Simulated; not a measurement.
Input file:

```yaml
crystal:
  periodic: [false, false, false]
  atoms:
    - {symbol: P, position_ang: [0.000000, 0.000000, 0.000000]}
    - {symbol: H, position_ang: [0.000000, 0.000000, 1.555000]}
basis:
  gaussian: {orbitals: aug-cc-pVDZ}
magnetization: {spin_polarized: false}
correlation: {method: bccd_t, electrons: outside_noble_gas}
```

```sh
$ dft run in.yaml --threads 1 --pin off --events-out ev --progress --plain --max-ram 2393MiB
```

Output:

```
365 factors; integrals over basis functions are off by at most 1.1e-3 eV
mean field evaluation 1: about -9284.5408 eV, gradient 5.6e0 eV
mean field evaluation 2: about -9284.5408 eV, gradient 5.6e0 eV
mean field evaluation 4: about -9284.7452 eV, gradient 3.8e-1 eV
mean field evaluation 8: about -9284.7464 eV, gradient 6.5e-5 eV
mean field evaluation 16: about -9283.5312 eV, gradient 1.2e1 eV
mean field evaluation 32: about -9284.7464 eV, gradient 1.3e-2 eV
mean field -9284.74644855 eV, -341.2081385570 hartree, gradient 9.5e-7 eV, S^2 0.000000; 2 other end points of the search recorded, 0 dependent functions left out; unrestricted orbitals would lower it
unrestricted determinant -9286.27756592 eV, -341.2644060827 hartree, S^2 1.0311
5 core orbitals not correlated: weight in the atoms' cores, before any rotation towards them, 1.000 or more for the frozen orbitals, at most 0.000 for the correlated occupied ones
reference -9284.74644855 eV, -341.2081385570 hartree; 3, 3 occupied and 28, 28 virtual orbitals, 365 factors
second order -2.77385495 eV of doubles, -0.00000000 eV of singles
cycle   1  -3.31496920 eV  change   -5.4e-1 eV  update   6.6e-2
cycle   2  -3.54888510 eV  change   -2.3e-1 eV  update   3.5e-2
cycle   3  -3.58001880 eV  change   -3.1e-2 eV  update   2.1e-2
cycle   4  -3.60599390 eV  change   -2.6e-2 eV  update   1.6e-2
cycle   5  -3.63830701 eV  change   -3.2e-2 eV  update   1.2e-2
cycle   6  -3.65169024 eV  change   -1.3e-2 eV  update   4.7e-3
cycle   7  -3.65555720 eV  change   -3.9e-3 eV  update   1.2e-3
cycle   8  -3.65517286 eV  change    3.8e-4 eV  update   4.0e-4
cycle   9  -3.65502452 eV  change    1.5e-4 eV  update   1.4e-4
cycle  10  -3.65512785 eV  change   -1.0e-4 eV  update   3.6e-5
cycle  11  -3.65511791 eV  change    9.9e-6 eV  update   1.1e-5
cycle  12  -3.65512092 eV  change   -3.0e-6 eV  update   3.1e-6
perturbative correction -0.17099868 eV, -0.0062840855 hartree
Total energy: -9288.57256815 eV, -341.3487458588 hartree
```

For the same geometry and basis full CI lies 198.3 meV lower. By full CI's occupations no single determinant describes the state well. The determinant fills πx and πy unequally, so it is a mixture of Σ and Δ. RHF is unstable: UHF (⟨S²⟩ = 1.03) lies 1.53 eV below the lowest RHF solution. Higher spins weren't run at this geometry and may lie near or lower.

Ran on 1 thread of Intel Xeon, shared host: 0.51 s wall, 0.1 GiB peak host memory.
